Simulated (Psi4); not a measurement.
# BH (SMILES [BH]) at PBE/def2-TZVPPD

What is the vertical singlet–triplet gap of BH at PBE/def2-TZVPPD? 

The calculation is run with Psi4 1.11.

1 further run of the same task is left out (set aside as unsound or not needed).

## (1) The molecule

BH: 2 atoms, total charge 0, spin state singlet. SMILES: `[BH]`. Geometry: the measured bond length.

Bond lengths: B1–H2 1.232 Å.

## (2) Energy and forces at PBE/def2-TZVPPD

bh.xyz reads:

```xyz
2
BH
B      0.000000     0.000000     0.000000
H      0.000000     0.000000     1.232400
```

bh.py reads:

```python
import psi4

psi4.set_memory(1600000000)
psi4.set_num_threads(1)
psi4.core.set_output_file('output.dat', False)

with open('bh.xyz') as f:
    atoms = ''.join(f.readlines()[2:])
molecule = psi4.geometry('0 1\n' + atoms + 'symmetry c1\nno_reorient\nno_com')

options = {'basis': 'def2-TZVPPD', 'puream': True, 'e_convergence': 1e-09, 'd_convergence': 1e-08, 'scf_type': 'pk', 'dft_radial_points': 99, 'dft_spherical_points': 590}
psi4.set_options(options)

e_tot, wfn = psi4.gradient('PBE', molecule=molecule, return_wfn=True)
psi4.oeprop(wfn, 'MULLIKEN_CHARGES', 'MAYER_INDICES', 'DIPOLE', title='PBE')
print('gradient / Eh bohr^-1')
print(e_tot.np.round(6))
print(f'energy = {wfn.energy():.10f} Eh')
```

On the command line:

```
$ python bh.py
```

output.dat:

```text
[...]
  Running in c1 symmetry.
[...]
  Nuclear repulsion =    2.146937725860111
[...]
  Multiplicity = 1
[...]
  Nalpha       = 3
  Nbeta        = 3
[...]
    Number of basis functions: 54
[...]
   @RKS iter   1:   -25.21277487515297   -3.31273e-01   3.20218e-03 ADIIS/DIIS
[...]
   @RKS iter   8:   -25.23910319992439   -1.67688e-12   2.28588e-09 DIIS
[...]
    Orbital Energies [Eh]
    ---------------------
    Doubly Occupied:
       1A     -6.602647     2A     -0.438414     3A     -0.202883
    Virtual:
       4A     -0.128163     5A     -0.128163     6A      0.004861
       7A      0.068353     8A      0.097069     9A      0.108033
      10A      0.108033    11A      0.117200    12A      0.117200
      13A      0.128700    14A      0.128700    15A      0.184711
      16A      0.229707    17A      0.270808    18A      0.270808
      19A      0.320834    20A      0.448655    21A      0.490895
      22A      0.490895    23A      0.505729    24A      0.505729
      25A      0.706956    26A      0.841741    27A      0.841741
[...]
  @RKS Final Energy:   -25.23910319992439
   => Energetics <=
    Nuclear Repulsion Energy =              2.1469377258601106
    One-Electron Energy =                 -37.2371492661142725
    Two-Electron Energy =                  14.0841254528042690
    DFT Exchange-Correlation Energy =      -4.2330171124745037
    Empirical Dispersion Energy =           0.0000000000000000
    VV10 Nonlocal Energy =                  0.0000000000000000
    Total Energy =                        -25.2391031999243936
[...]
  -Total Gradient:
     Atom            X                  Y                   Z
    ------   -----------------  -----------------  -----------------
       1        0.000000006177     0.000000000474     0.006682613838
       2       -0.000000006177    -0.000000000474    -0.006682617471
[...]
 Multipole Moments:
 ------------------------------------------------------------------------------------
     Multipole            Electronic (a.u.)      Nuclear  (a.u.)        Total (a.u.)
 ------------------------------------------------------------------------------------
 L = 1.  Multiply by 2.5417464519 to convert [e a0] to [Debye]
 Dipole X            :          0.0000003            0.0000000            0.0000003
 Dipole Y            :          0.0000000            0.0000000            0.0000000
 Dipole Z            :         -1.7238979            2.3288985            0.6050005
 Magnitude           :                                                    0.6050005
[...]
  Mulliken Charges: (a.u.)
   Center  Symbol    Alpha    Beta     Spin     Total
       1     B     2.50821  2.50821  0.00000 -0.01642
       2     H     0.49179  0.49179  0.00000  0.01642
   Total alpha =  3.00000, Total beta =  3.00000, Total charge = -0.00000
  Mayer Bond Indices:
[...]
```

Standard output:

```text
gradient / Eh bohr^-1
[[ 0.        0.        0.006683]
 [-0.       -0.       -0.006683]]
energy = -25.2391031999 Eh
```

Wall time 4.5 s (1 thread of AMD EPYC 7R43 (Zen 3), shared host); peak memory 0.4 GiB.

## (3) The triplet, same level

job.inp reads:

```
memory 1600 mb

molecule {
  0 3
  B
  H 1 1.2324
  symmetry c1
  no_reorient
  no_com
}

set {
  basis                def2-TZVPPD
  reference            uks
  puream               true
  e_convergence        1e-09
  d_convergence        1e-08
  scf_type             pk
  dft_radial_points    99
  dft_spherical_points 590
  maxiter              200
}

result, w = gradient("pbe", return_wfn=True)
```

On the command line:

```
$ psi4 -n 1 job.inp job.out
```

job.out:

```text
[...]
  Running in c1 symmetry.
[...]
  Nuclear repulsion =    2.146937725860111
[...]
  Multiplicity = 3
[...]
  Nalpha       = 4
  Nbeta        = 2
[...]
    Number of basis functions: 54
[...]
   @UKS iter   1:   -25.17665168340478   -2.95150e-01   3.41821e-03 ADIIS/DIIS
[...]
   @UKS iter   9:   -25.20428989463641   -1.25056e-12   2.19275e-09 DIIS
[...]
   @S^2 Observed:                2.001185535E+00
[...]
    Orbital Energies [Eh]
    ---------------------
    Alpha Occupied:
       1A     -6.596311     2A     -0.441764     3A     -0.262575
       4A     -0.158835
    Alpha Virtual:
       5A     -0.142078     6A     -0.001788     7A      0.059866
       8A      0.076352     9A      0.095392    10A      0.098816
      11A      0.105612    12A      0.109257    13A      0.111003
      14A      0.118609    15A      0.174230    16A      0.208940
      17A      0.265179    18A      0.267590    19A      0.316501
      20A      0.428594    21A      0.468252    22A      0.475874
      23A      0.478772    24A      0.484620    25A      0.688425
[...]
  @UKS Final Energy:   -25.20428989463641
   => Energetics <=
    Nuclear Repulsion Energy =              2.1469377258601106
    One-Electron Energy =                 -37.2095424857077859
    Two-Electron Energy =                  14.1187320764100352
    DFT Exchange-Correlation Energy =      -4.2604172111987744
    Empirical Dispersion Energy =           0.0000000000000000
    VV10 Nonlocal Energy =                  0.0000000000000000
    Total Energy =                        -25.2042898946364140
[...]
 Multipole Moments:
 ------------------------------------------------------------------------------------
     Multipole            Electronic (a.u.)      Nuclear  (a.u.)        Total (a.u.)
 ------------------------------------------------------------------------------------
 L = 1.  Multiply by 2.5417464519 to convert [e a0] to [Debye]
 Dipole X            :         -0.0000000            0.0000000           -0.0000000
 Dipole Y            :          0.0000000            0.0000000            0.0000000
 Dipole Z            :         -1.0741668            1.1570103            0.0828435
 Magnitude           :                                                    0.0828435
[...]
  -Total Gradient:
     Atom            X                  Y                   Z
    ------   -----------------  -----------------  -----------------
       1        0.000000000000    -0.000000000010    -0.012201488537
       2       -0.000000000000     0.000000000010     0.012201502291
[...]
```

Wall time 6.3 s (1 thread of AMD EPYC 7R43 (Zen 3), shared host); peak memory 0.4 GiB.

## (4) Results

At PBE/def2-TZVPPD:

| quantity | value |
| --- | --- |
| singlet: total energy | -25.23910 Eh |
| singlet: dipole moment | 1.54 D |
| singlet: HOMO energy | -5.52 eV |
| singlet: LUMO energy | -3.49 eV |
| singlet: HOMO–LUMO gap | 2.03 eV |
| singlet: largest force on an atom | 0.344 eV/Å |
| triplet: total energy | -25.20429 Eh |
| triplet: dipole moment | 0.21 D |
| triplet: HOMO energy (highest over α and β) | -4.32 eV |
| triplet: LUMO energy (lowest over α and β) | -3.87 eV |
| triplet: ⟨S²⟩ | 2.001 |
| triplet: largest force on an atom | 0.627 eV/Å |
| vertical energy of the triplet above the singlet | 0.947 eV |

At this shape the triplet lies 0.95 eV (91.4 kJ/mol) above the singlet. The largest force (singlet) is 0.34 eV/Å: the shape isn't a stationary point for this species at this level.
